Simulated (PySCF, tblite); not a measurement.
# C4H8: protonation, NMR shifts, part 3 of 3

tblite 0.8.0 and PySCF 2.14.0. Atoms count from 0.

## 15. Harmonic vibrations (C₄H₉+ (triplet)): PBE0-D3(BJ)/def2-SVP

What the job is given:

```
{"job": {"xc": "PBE0", "basis": "def2-SVP", "d3": "d3bj", "grid": 2, "kind": "hessian"}, "charge": 1, "multiplicity": 3}
C      1.690919     0.495169     0.242534
C      0.750925     0.332574    -0.879694
C     -0.593140    -0.528284    -0.472871
C     -1.443094    -0.275506     0.663259
H      2.294548    -0.405222     0.453406
H      1.245249     0.895857     1.160892
H      0.086407     1.201064    -1.125946
H      1.186422    -0.066370    -1.804097
H     -0.239744    -1.506295    -0.871365
H     -2.285980    -0.999743     0.600398
H     -1.918468     0.722334     0.640082
H     -0.952840    -0.429792     1.642869
H      2.452515     1.224555    -0.136518
```

Log:

```text
coarse grid: 9928 points
cycle   1  E = -157.0440948715  dE =  3.952e-01  |g| = 2.009e-01  |ddm| = 2.369e+00
cycle   2  E = -157.0408506352  dE =  3.244e-03  |g| = 2.269e-01  |ddm| = 4.951e-01
cycle   3  E = -157.0689709153  dE = -2.812e-02  |g| = 3.642e-02  |ddm| = 2.365e-01
cycle   4  E = -157.0697609075  dE = -7.900e-04  |g| = 1.052e-02  |ddm| = 5.399e-02
cycle   5  E = -157.0698343818  dE = -7.347e-05  |g| = 4.667e-03  |ddm| = 1.465e-02
cycle   6  E = -157.0698505997  dE = -1.622e-05  |g| = 1.010e-03  |ddm| = 6.568e-03
cycle   7  E = -157.0698518853  dE = -1.286e-06  |g| = 4.177e-04  |ddm| = 2.418e-03
final grid: 93184 points
cycle   8  E = -157.0935501410  dE = -1.864e-05  |g| = 4.250e-03  |ddm| = 1.261e-02
cycle   9  E = -157.0935490218  dE =  1.119e-06  |g| = 4.554e-03  |ddm| = 7.821e-03
cycle  10  E = -157.0935599460  dE = -1.092e-05  |g| = 2.486e-04  |ddm| = 4.012e-03
cycle  11  E = -157.0935599780  dE = -3.197e-08  |g| = 1.007e-04  |ddm| = 3.803e-04
cycle  12  E = -157.0935599849  dE = -6.863e-09  |g| = 3.051e-05  |ddm| = 1.456e-04
cycle  13  E = -157.0935599856  dE = -7.642e-10  |g| = 6.554e-06  |ddm| = 4.750e-05
cycle  14  E = -157.0935599857  dE = -5.889e-11  |g| = 3.735e-06  |ddm| = 1.666e-05
converged SCF energy = -157.0935599857

mode    cm-1
  1      83.0
  2     168.7
  3     230.2
  4     243.5
  5     317.2
  6     402.0
  7     501.8
  8     692.8
  9     776.9
 10     798.9
 11     913.2
 12     961.3
 13    1029.6
 14    1063.4
 15    1115.1
 16    1176.2
 17    1228.3
 18    1264.0
 19    1320.7
 20    1334.8
 21    1341.4
 22    1401.0
 23    1404.6
 24    1462.4
 25    2890.1
 26    2907.1
 27    2968.0
 28    3001.3
 29    3057.5
 30    3075.8
 31    3103.4
 32    3192.6
 33    3206.1
ZPE 290.889  H(298)-E 310.977  G(298)-E 212.863 kJ/mol  S 329.08 J/(mol K)
```

Run time: 5.6 min. Hardware: 1 thread of Arm Neoverse V1, shared host; peak memory 1.7 GiB.

Zero-point energy 290.89 kJ/mol (xTB gave 286.02).

## 16. Single point (C4H9+ (triplet)): M06-2X/def2-TZVP

Geometry: PBE0-D3(BJ)/def2-SVP.

The job, as its differences from that of step 15:

```diff
@@ -1,2 +1,2 @@
-{"job": {"xc": "PBE0", "basis": "def2-SVP", "d3": "d3bj", "grid": 2, "kind": "hessian"}, "charge": 1, "multiplicity": 3}
+{"job": {"kind": "sp", "xc": "M06-2X", "basis": "def2-TZVP", "grid": 3}, "charge": 1, "multiplicity": 3}
 C      1.690919     0.495169     0.242534
```

Log:

```text
coarse grid: 42968 points
cycle   1  E = -157.3161025779  dE =  6.224e-01  |g| = 2.303e-01  |ddm| = 1.679e+00
cycle   2  E = -157.3343038040  dE = -1.820e-02  |g| = 1.895e-01  |ddm| = 4.395e-01
cycle   3  E = -157.3532474274  dE = -1.894e-02  |g| = 4.371e-02  |ddm| = 1.374e-01
cycle   4  E = -157.3546832406  dE = -1.436e-03  |g| = 9.825e-03  |ddm| = 5.683e-02
cycle   5  E = -157.3548363824  dE = -1.531e-04  |g| = 5.391e-03  |ddm| = 1.857e-02
cycle   6  E = -157.3548725647  dE = -3.618e-05  |g| = 1.949e-03  |ddm| = 8.369e-03
cycle   7  E = -157.3548789907  dE = -6.426e-06  |g| = 5.952e-04  |ddm| = 3.540e-03
final grid: 144744 points
cycle   8  E = -157.3559274670  dE = -8.579e-06  |g| = 8.790e-04  |ddm| = 1.038e-02
cycle   9  E = -157.3559278492  dE = -3.823e-07  |g| = 7.418e-04  |ddm| = 1.538e-03
cycle  10  E = -157.3559281500  dE = -3.007e-07  |g| = 1.546e-04  |ddm| = 4.946e-04
cycle  11  E = -157.3559282268  dE = -7.677e-08  |g| = 7.277e-05  |ddm| = 4.038e-04
cycle  12  E = -157.3559282492  dE = -2.248e-08  |g| = 4.593e-05  |ddm| = 1.910e-04
cycle  13  E = -157.3559282573  dE = -8.098e-09  |g| = 1.161e-05  |ddm| = 1.546e-04
converged SCF energy = -157.3559282573
```

Wall time 35 s (1 thread of Arm Neoverse V1, shared host); peak memory 0.61 GiB.

## 17. Single point (C4H8): M06-2X/def2-TZVP in diethylether

Geometry: PBE0-D3(BJ)/def2-SVP.

What the job is given:

```
{"job": {"kind": "sp", "xc": "M06-2X", "basis": "def2-TZVP", "grid": 3, "solvent": "diethylether"}, "charge": 0, "multiplicity": 1}
C      1.908208     0.306255     0.569846
C      0.681643     0.673670     0.197004
C     -0.254575    -0.143018    -0.637406
C     -1.561070    -0.467267     0.081165
H      2.331198    -0.657360     0.266179
H      2.537376     0.952073     1.188056
H      0.298315     1.647858     0.530477
H     -0.483872     0.412614    -1.565016
H      0.247847    -1.073200    -0.950490
H     -1.374619    -1.060239     0.989758
H     -2.241774    -1.041086    -0.565887
H     -2.087655     0.450614     0.387944
```

Log:

```text
final grid: 134936 points
cycle   1  E = -157.1916221280  dE = -8.035e-05  |g| = 5.977e-03  |ddm| = 7.465e-02
cycle   2  E = -157.1916275898  dE = -5.462e-06  |g| = 5.037e-03  |ddm| = 1.375e-02
cycle   3  E = -157.1916340188  dE = -6.429e-06  |g| = 6.668e-04  |ddm| = 3.787e-03
cycle   4  E = -157.1916341279  dE = -1.091e-07  |g| = 4.593e-04  |ddm| = 1.572e-03
cycle   5  E = -157.1916341924  dE = -6.450e-08  |g| = 6.963e-05  |ddm| = 5.918e-04
cycle   6  E = -157.1916341937  dE = -1.301e-09  |g| = 1.486e-05  |ddm| = 8.786e-05
converged SCF energy = -157.1916341937
```

Wall time 12 s (1 thread of Arm Neoverse V1, shared host); peak memory 0.66 GiB.

## 18. Single point (C4H9+, multiplicity 1): M06-2X/def2-TZVP in diethylether

Geometry: PBE0-D3(BJ)/def2-SVP.

What the job is given:

```
{"job": {"kind": "sp", "xc": "M06-2X", "basis": "def2-TZVP", "grid": 3, "solvent": "diethylether"}, "charge": 1, "multiplicity": 1}
C      2.095330     0.490977    -0.021202
C      0.621293     0.582393     0.086409
C     -0.273416    -0.479714    -0.066195
C     -1.724316    -0.434810     0.226677
H      2.443206    -0.477193    -0.404433
H      2.487571     0.623356     1.003253
H      0.185510     1.549348     0.380030
H      0.039722     0.319311    -1.065386
H      0.161952    -1.445746    -0.363355
H     -1.875221    -1.052462     1.130337
H     -2.313633    -0.907904    -0.571867
H     -2.093987     0.578262     0.432167
H      2.509888     1.315596    -0.618782
```

Log:

```text
final grid: 144744 points
cycle   1  E = -157.5641777246  dE = -5.350e-04  |g| = 1.312e-02  |ddm| = 1.859e-01
cycle   2  E = -157.5642092100  dE = -3.149e-05  |g| = 9.193e-03  |ddm| = 2.782e-02
cycle   3  E = -157.5642305962  dE = -2.139e-05  |g| = 1.230e-03  |ddm| = 7.303e-03
cycle   4  E = -157.5642310637  dE = -4.675e-07  |g| = 3.879e-04  |ddm| = 1.817e-03
cycle   5  E = -157.5642311117  dE = -4.801e-08  |g| = 9.442e-05  |ddm| = 7.295e-04
cycle   6  E = -157.5642311141  dE = -2.418e-09  |g| = 2.267e-05  |ddm| = 9.170e-05
converged SCF energy = -157.5642311141
```

It took 14 s on 1 thread of Arm Neoverse V1, shared host; peak memory 0.67 GiB.

## 19. Protonation: M06-2X/def2-TZVP

This step combines the energies above: geometries from PBE0-D3(BJ)/def2-SVP, zero-point and thermal terms from PBE0-D3(BJ)/def2-SVP.

What the job is given:

```
{"job": {"kind": "pa", "geom": {"xc": "PBE0", "basis": "def2-SVP", "d3": "d3bj", "grid": 1}, "hess": 1, "level": {"xc": "M06-2X", "basis": "def2-TZVP", "grid": 3, "solvents": ["diethylether"]}}, "charge": 0, "multiplicity": 1}
C      1.908208     0.306255     0.569846
C      0.681643     0.673670     0.197004
C     -0.254575    -0.143018    -0.637406
C     -1.561070    -0.467267     0.081165
H      2.331198    -0.657360     0.266179
H      2.537376     0.952073     1.188056
H      0.298315     1.647858     0.530477
H     -0.483872     0.412614    -1.565016
H      0.247847    -1.073200    -0.950490
H     -1.374619    -1.060239     0.989758
H     -2.241774    -1.041086    -0.565887
H     -2.087655     0.450614     0.387944
```

Output (the driver's rows laid out field by field):

```text
protonation site by site, M06-2X/def2-TZVP // PBE0-D3(BJ)/def2-SVP

row 1
  formula                 C4H9
  charge                  1
  multiplicity            1
  kept                    no
  pieces                  1
  point_group             C2
  atom                    0
  element                 C
  triplet_less_singlet_ev 3.6436
  bonds                   0 1; 0 4; 0 5; 0 12; 1 2; 1 6; 1 7; 2 3; 2 7; 2 8; 3 9; 3 10; 3 11
  electronic              787.66
  enthalpy                770.58
  free_energy             738.18
  solution                diethylether 928.77
  share_gas               1.0
  share_solution          diethylether 1.0
```

Wall time 13 min (1 thread of Arm Neoverse V1, shared host); peak memory 0.67 GiB.

Energy given off on adding a proton (kJ/mol, gas phase, 298 K for the thermal columns):

```tsv
site	product	electronic	enthalpy	free energy
C0	C4H9 (rearranged)	787.7	770.6	738.2
```

Free energies in a continuum (kJ/mol, same sign; the bare proton is left unsolvated, so these are no solution acidities or basicities): diethylether: C0 928.8.

## 20. NMR shifts: GIAO PBE0/pcSseg-1

The job, as its differences from that of step 19:

```diff
@@ -1,2 +1,2 @@
-{"job": {"kind": "pa", "geom": {"xc": "PBE0", "basis": "def2-SVP", "d3": "d3bj", "grid": 1}, "hess": 1, "level": {"xc": "M06-2X", "basis": "def2-TZVP", "grid": 3, "solvents": ["diethylether"]}}, "charge": 0, "multiplicity": 1}
+{"job": {"kind": "nmr", "xc": "PBE0", "basis": "pcSseg-1", "pop": false}, "charge": 0, "multiplicity": 1}
 C      1.908208     0.306255     0.569846
```

Level: GIAO PBE0/pcSseg-1 NMR shielding, non-relativistic, gas phase.

Log:

```text
coarse grid: 9304 points
cycle   1  E = -156.9406921838  dE =  1.642e-01  |g| = 3.384e-01  |ddm| = 2.813e+00
cycle   2  E = -156.9393300783  dE =  1.362e-03  |g| = 3.559e-01  |ddm| = 5.806e-01
cycle   3  E = -156.9732577824  dE = -3.393e-02  |g| = 2.028e-02  |ddm| = 2.974e-01
cycle   4  E = -156.9732782195  dE = -2.044e-05  |g| = 1.744e-02  |ddm| = 2.929e-02
cycle   5  E = -156.9733503638  dE = -7.214e-05  |g| = 4.897e-03  |ddm| = 1.589e-02
cycle   6  E = -156.9733562489  dE = -5.885e-06  |g| = 1.095e-03  |ddm| = 4.155e-03
final grid: 87808 points
cycle   7  E = -156.9979197150  dE = -1.962e-05  |g| = 6.971e-03  |ddm| = 1.857e-02
cycle   8  E = -156.9979170141  dE =  2.701e-06  |g| = 7.744e-03  |ddm| = 1.130e-02
cycle   9  E = -156.9979325689  dE = -1.555e-05  |g| = 4.700e-04  |ddm| = 5.996e-03
cycle  10  E = -156.9979326160  dE = -4.703e-08  |g| = 2.012e-04  |ddm| = 4.949e-04
cycle  11  E = -156.9979326257  dE = -9.751e-09  |g| = 5.348e-05  |ddm| = 1.710e-04
cycle  12  E = -156.9979326264  dE = -6.839e-10  |g| = 1.260e-05  |ddm| = 4.952e-05
converged SCF energy = -156.9979326264

GIAO shielding tensors (ppm)
atom      isotropic    diamagn.    paramagn.     s11        s22        s33       span
  0 C       62.634     254.319    -191.686    -50.087     85.080    152.908    202.995
  1 C       34.157     256.702    -222.545    -91.060     42.444    151.088    242.148
  2 C      152.015     246.500     -94.485    141.363    146.339    168.343     26.980
  3 C      167.877     247.132     -79.255    157.511    162.392    183.727     26.217
  4 H       25.935      30.994      -5.059     22.710     25.445     29.649      6.940
  5 H       26.068      29.118      -3.050     23.269     25.085     29.851      6.582
  6 H       25.282      31.598      -6.316     23.047     24.687     28.111      5.064
  7 H       29.136      30.065      -0.929     25.171     27.830     34.408      9.236
  8 H       29.392      31.504      -2.112     25.705     28.807     33.663      7.958
  9 H       30.419      29.825       0.594     26.695     28.657     35.903      9.208
 10 H       30.121      28.738       1.383     26.064     27.449     36.852     10.787
 11 H       30.241      29.660       0.581     26.514     28.350     35.860      9.346
```

Wall time 5.1 s (1 thread of Arm Neoverse V1, shared host); peak memory 0.61 GiB.

The references, computed at this level on geometries of the same kind, shield at (ppm): ¹H TMS 31.27, ¹³C TMS 184.4. Their shielding less the atom's gives the shift. The references are single molecules in the gas phase. Atoms listed in one row are averaged.

```tsv
atoms	environment	σ (ppm)	δ (ppm)	δ scaled to CDCl3
C1	alkene CH	34.2	150.3	145.4
C0	terminal =CH2 carbon	62.6	121.8	117.7
C2	allylic sp3 CH2	152.0	32.4	30.9
C3	methyl carbon	167.9	16.5	15.5
H6	hydrogen on an alkene CH	25.28	5.99	5.89
H4	hydrogen on a terminal =CH2 carbon	25.93	5.33	5.27
H5	hydrogen on a terminal =CH2 carbon	26.07	5.20	5.14
H7, H8	hydrogen on an allylic sp3 CH2	29.26	2.00	2.11
H9, H10, H11	hydrogen on a methyl carbon	30.26	1.01	1.17
```

The scaled column applies a straight-line fit of computed shieldings to shifts measured in CDCl3 (root-mean-square error 0.21 ppm for H, 2.0 ppm for C).

## 21. Spectra of the species

The job, as its differences from that of step 20:

```diff
@@ -1,2 +1,2 @@
-{"job": {"kind": "nmr", "xc": "PBE0", "basis": "pcSseg-1", "pop": false}, "charge": 0, "multiplicity": 1}
+{"job": {"kind": "pa", "geom": {"xc": "PBE0", "basis": "def2-SVP", "d3": "d3bj", "grid": 1}, "hess": 1, "level": {"xc": "M06-2X", "basis": "def2-TZVP", "grid": 3, "solvents": ["diethylether"]}, "spectra": true}, "charge": 0, "multiplicity": 1}
 C      1.908208     0.306255     0.569846
```

Log:

```text
nmr C=CCC +0: GIAO PBE0/pcSseg-1 NMR shielding, non-relativistic, gas phase
```

It took 5.1 s on 1 thread of Arm Neoverse V1, shared host; peak memory 0.61 GiB.

This step only lists the spectra that were run on the species above.

## 22. What came out

This closing draws on all 3 parts.

```
                                                              quantity                             value
                             strongest single infrared mode (GFN2-xTB)              3122 cm⁻¹, 62 km/mol
                                          zero-point energy (GFN2-xTB)                     67.0 kcal/mol
                                                           point group                                C1
                                  rotational constants (main isotopes)             22.71, 4.14, 4.05 GHz
                          proton affinity (−ΔH), C0 (M06-2X/def2-TZVP)                      770.6 kJ/mol
                                ¹³C shifts against TMS (PBE0/pcSseg-1)      150.3, 121.8, 32.4, 16.5 ppm
¹H shifts against TMS (PBE0/pcSseg-1, means over atoms taken as alike)  5.99, 5.33, 5.20, 2.00, 1.01 ppm
```

In words: No mode is imaginary among the 30: a minimum at this level. The strongest single mode, at 3122 cm⁻¹, moves mainly H5. GFN2-xTB is a fitted tight-binding method: band positions and strengths are rough. Its intensities can rank the bands wrongly. Over 3 steps the energy fell by 0.043 eV; of the close pairs, C0–H4 changed most, 1.078 to 1.095 Å (PBE0/def2-SVP). The proton affinity (−ΔH) at C0 is 770.6 kJ/mol at M06-2X/def2-TZVP; zero-point and thermal terms move it by -17.1 kJ/mol from the electronic value. C1 (alkene CH) lies farthest downfield among carbon, at 150.3 ppm; the olefinic region. The most deshielded hydrogen is H6 (hydrogen on an alkene CH), at 5.99 ppm: attached to an sp2 carbon and in the plane of the double bond. At PBE0/pcSseg-1: The widest tensor belongs to C1: span 242 ppm, with a paramagnetic part of -223 ppm.
